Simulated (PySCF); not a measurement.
Molecule: 2,2-Dimethylthiirane, C4H8S.

Numbering as in the mapped SMILES `[CH3:1][C:2]1([CH3:3])[CH2:4][S:5]1` (H(Xn): hydrogen on atom n).

Spin–spin couplings on one PBE0-D3(BJ)/def2-SVP geometry, PySCF 2.14, gas phase, non-relativistic, equivalent pairs averaged (without the spin–dipole term); isotopes 13C, 1H, 33S; functional B3LYP.

Problem. How do the couplings (Hz) change with the basis set? Times are CPU seconds on shared hosts with different chips, so compare them loosely. Far from the basis limit: 6-31G*, pcJ-0, def2-TZVP, cc-pVTZ.

Solution. 
```
basis set  functions  1J(C4,H(C4))  1J(C1,H(C1))  1J(C1,C2)  1J(C2,C4)  1J(C4,S5)  1J(C2,S5)  2J(H(C1),H(C1))  core-s
   6-31G*         90         174.6         144.2       55.8       37.0       -7.2       -6.7            -15.5       6
    pcJ-0         93         150.4         116.4       31.6       14.9      -19.4      -19.5            -13.7     5.8
def2-TZVP        209         166.2         126.6       43.6       27.7      -10.9      -11.3            -11.9      21
    pcJ-1        219         174.5         134.4       44.8       29.5      -12.8      -13.1            -14.0      19
  cc-pVTZ        266         156.6         119.2       37.1       22.8      -11.6      -11.5            -11.3      30
```

The Fermi-contact term samples the wavefunction at the nucleus, which is why sets with added tight s functions (names with J) are made for couplings.
